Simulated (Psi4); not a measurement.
# HF/3-21G run of BClH2S (SMILES SBCl)

Aim: energy and gradient of BClH2S. 

The results are computed with Psi4 1.11.

### 1 The system as given

BClH2S has 5 atoms, charge 0, and is taken as a singlet. As SMILES, `SBCl`. Geometry: relaxed at PBE0-D4/def2-TZVP.

Bond lengths: S1–B2 1.779 Å, B2–Cl3 1.745 Å, S1–H4 1.343 Å, B2–H5 1.189 Å. Angles: S1–B2–Cl3 118.6°, S1–B2–H5 122.1°, Cl3–B2–H5 119.3°, B2–S1–H4 96.0°.

### 2 Energy and gradient at HF/3-21G

The input, bclh2s.py:

```python
import psi4

psi4.set_memory('1600 MB')
psi4.set_num_threads(1)
psi4.set_output_file('psi4.out', False)

molecule = psi4.geometry("""
0 1
S     -2.44625047    -0.01662959    -0.61132640
B      0.76137066    -0.41158235     0.31123789
Cl     1.67939961    -3.28604476     1.64198303
H     -2.18754696     2.35875615    -1.46850617
H      2.28732450     1.21584979     0.04856596
units au
symmetry c1
no_reorient
no_com
""")

psi4.set_options({
    'basis': '3-21G',
    'reference': 'rhf',
    'puream': True,
    'e_convergence': 1e-09,
    'd_convergence': 1e-08,
    'scf_type': 'pk',
})

result, w = psi4.gradient("scf", return_wfn=True)
psi4.oeprop(w, "DIPOLE", "QUADRUPOLE", "MAYER_INDICES", title="SCF")
print('gradient / Eh bohr^-1')
print(result.np.round(6))
print(f'energy = {w.energy():.10f} Eh')
```

On the command line:

```sh
$ python bclh2s.py
```

psi4.out:

```text
Psi4 1.11 release

gradient() will perform analytic gradient computation.

   => Loading Basis Set <=

    Name: 3-21G
    Role: ORBITAL
    Keyword: BASIS

         ---------------------------------------------------------
                                   SCF
                              RHF Reference
                        1 Threads,   1525 MiB Core
         ---------------------------------------------------------

  ==> Geometry <==

    Molecular point group: c1
    Full point group: C1

    Geometry (in Bohr), charge = 0, multiplicity = 1:

       Center              X                  Y                   Z               Mass
    ------------   -----------------  -----------------  -----------------  -----------------
         S           -2.446250470000    -0.016629590000    -0.611326400000    31.972071174400
         B            0.761370660000    -0.411582350000     0.311237890000    11.009305360000
         CL           1.679399610000    -3.286044760000     1.641983030000    34.968852682000
         H           -2.187546960000     2.358756150000    -1.468506170000     1.007825032230
         H            2.287324500000     1.215849790000     0.048565960000     1.007825032230

  Running in c1 symmetry.

  Rotational constants: A =      0.41471  B =      0.09158  C =      0.07502 [cm^-1]
  Rotational constants: A =  12432.70409  B =   2745.59529  C =   2249.03709 [MHz]
  Nuclear repulsion =  115.979431432976767

  Charge       = 0
  Multiplicity = 1
  Electrons    = 40
  Nalpha       = 20
  Nbeta        = 20

  ==> Algorithm <==

  SCF Algorithm Type is PK.
  DIIS enabled.
  MOM disabled.
  Fractional occupation disabled.
  Guess Type is SAD.
  Energy threshold   = 1.00e-09
  Density threshold  = 1.00e-08
  Integral threshold = 1.00e-12

  ==> Primary Basis <==

[... 52 lines left out ...]
                        Total Energy        Delta E     RMS |[F,P]|
[... 2 lines left out ...]
   @RHF iter   1:  -878.57108643907793   -2.62527e-01   5.25663e-03 ADIIS/DIIS
[... 1 line left out ...]
   @RHF iter   3:  -878.60502719442763   -3.75310e-03   4.46809e-04 ADIIS/DIIS
[... 1 line left out ...]
   @RHF iter   5:  -878.60545482024577   -4.20258e-05   3.11581e-05 DIIS
[... 1 line left out ...]
   @RHF iter   7:  -878.60545818567459   -2.40679e-07   1.53406e-06 DIIS
[... 1 line left out ...]
   @RHF iter   9:  -878.60545819371805   -4.16321e-10   7.06064e-08 DIIS
[... 1 line left out ...]
   @RHF iter  11:  -878.60545819373476   -7.95808e-13   4.29128e-09 DIIS
[... 27 lines left out ...]
    Final Occupation by Irrep:
[... 9 lines left out ...]
    Nuclear Repulsion Energy =            115.9794314329767673
[... 1 line left out ...]
    Two-Electron Energy =                 450.0651102475212042
[... 15 lines left out ...]
 Dipole X            :          6.7878042           -6.6835833            0.1042208
[... 1 line left out ...]
 Dipole Z            :        -18.6163376           18.2687383           -0.3475993
[... 55 lines left out ...]
	total time  =          0 seconds =       0.00 minutes

Properties will be evaluated at   0.000000,   0.000000,   0.000000 [a0]

Properties computed using the SCF density matrix

 Multipole Moments:

 ------------------------------------------------------------------------------------
     Multipole            Electronic (a.u.)      Nuclear  (a.u.)        Total (a.u.)
 ------------------------------------------------------------------------------------

 L = 1.  Multiply by 2.5417464519 to convert [e a0] to [Debye]
 Dipole X            :          6.7878042           -6.6835833            0.1042208
 Dipole Y            :         55.5760647          -54.6121402            0.9639245
 Dipole Z            :        -18.6163376           18.2687383           -0.3475993
 Magnitude           :                                                    1.0299698

 L = 2.  Multiply by 1.3450342976 to convert [e a0^2] to [Debye ang]
 Quadrupole XX       :       -183.8482862          156.6084151          -27.2398711
 Quadrupole XY       :         96.8973952          -97.1106971           -0.2133018
 Quadrupole XZ       :        -75.6866218           75.3139454           -0.3726764
[... 5 lines of this table left out ...]
 Traceless ZZ        :         80.5298041          -79.7187485            0.8110555

 ------------------------------------------------------------------------------------

  Mayer Bond Indices:

  Irrep: 1 Size: 5 x 5

                 1                   2                   3                   4                   5

    1     0.00000000000000     1.21263736658246    -0.02276606754395     0.91909046602008    -0.01108570688220
    2     1.21263736658246     0.00000000000000     1.08850549084287     0.02453215659020     0.97130108823558
    3    -0.02276606754395     1.08850549084287     0.00000000000000     0.00702211139304     0.00275698869010
    4     0.91909046602008     0.02453215659020     0.00702211139304     0.00000000000000     0.00202932003499
    5    -0.01108570688220     0.97130108823558     0.00275698869010     0.00202932003499     0.00000000000000

  Atomic Valences:

 #  #
 Irrep: 1
      1:    2.097876058176404
      2:    3.296976102251109
      3:    1.075518523382066
      4:    0.952674054038318
      5:    0.965001690078474
```

On the terminal:

```text
gradient / Eh bohr^-1
[[ 0.010239 -0.006007  0.004786]
 [-0.012448 -0.015798  0.003127]
 [-0.009624  0.019916 -0.010014]
 [ 0.006238 -0.003946  0.003013]
 [ 0.005595  0.005835 -0.000913]]
energy = -878.6054581937 Eh
```

Run time: 1.4 s. Hardware: 1 thread of Intel Xeon 6975P-C (Granite Rapids), shared host; peak memory 0.18 GiB.

### 3 Results

Level: HF/3-21G.

| quantity | value |
| --- | --- |
| total energy | -878.60546 Eh |
| dipole moment | 2.62 D |
| HOMO energy | -11.37 eV |
| LUMO energy | 2.10 eV |
| HOMO–LUMO gap | 13.47 eV |
| largest force on an atom | 1.249 eV/Å |

In words: The largest force is 1.25 eV/Å: the shape isn't a stationary point for this species at this level.
